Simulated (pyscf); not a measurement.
Elementary routes open to `[CH2]=[C]=[CH2]` + `[H][H]` in the gas phase (singlet surface):
A. `[CH2]=[CH][CH3]` (H–H broken; C–H, C–H formed)
B. `[CH]#[C][CH3]` + `[H][H]` (H–H, C–H broken; C–H, H–H formed)

Single points on ωB97X-D3(BJ)/def2-SVP structures (PySCF, gas phase).

Question: Rank the routes by free-energy barrier at 298 K, lowest first, for ωB97M-D3(BJ)/def2-TZVP energies (ideal gas, 1 atm, RRHO with modes under 100 cm⁻¹ raised to 100, one conformer, R ln 2 for chiral ones without a mode under 150 cm⁻¹).

Answer: B (237.6 kJ/mol), A (309.2 kJ/mol)

Route B is the fastest of these, ahead of the next by 71.6 kJ/mol. The most stable products are those of A (ΔG = -136.7 kJ/mol), whose barrier is 71.6 kJ/mol higher: the kinetic and the thermodynamic product differ. At 1200 K B is still the fastest. Only these routes are compared; each barrier is that of the saddle found, and lower ones may exist. 2 of the closed-shell references are unstable towards spin polarisation; treat their single-reference values with care.
